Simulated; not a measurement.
Molecule: CH₂N, net charge 0, doublet state. It need not be the lowest isomer of its formula. 
Coordinates optimised at B3LYP-D3(BJ)/def2-TZVP:
```
C
N 1 1.2376
H 1 1.0983 2 121.59
H 1 1.0983 3 116.83 2 -180.00
```
Charge 0, spin multiplicity 2.

Basis-set convergence of Hartree-Fock and CCSD(T) correlation energies (hartree) with the program. Correlated levels leave the core frozen unless marked. UHF or UKS for open shells. Spin-orbit coupling is left out. Non-relativistic.

The UHF reference is spin-contaminated (<S^2> 0.18 over the pure value in the largest basis). 

```csv
basis,functions,E(HF),"E(corr, CCSD(T))"
cc-pVDZ,38,-93.44034,-0.29239
cc-pVTZ,88,-93.46588,-0.35676
cc-pVQZ,170,-93.47240,-0.37668
```

Extrapolating the two largest sets (X = 3 and 4) as X^-3: E(corr) = (64·(-0.37668) - 27·(-0.35676))/37 = -0.3912 Eh, an estimate of the basis-set limit. The largest set recovers 96.3 % of it, the smallest 74.7 %.
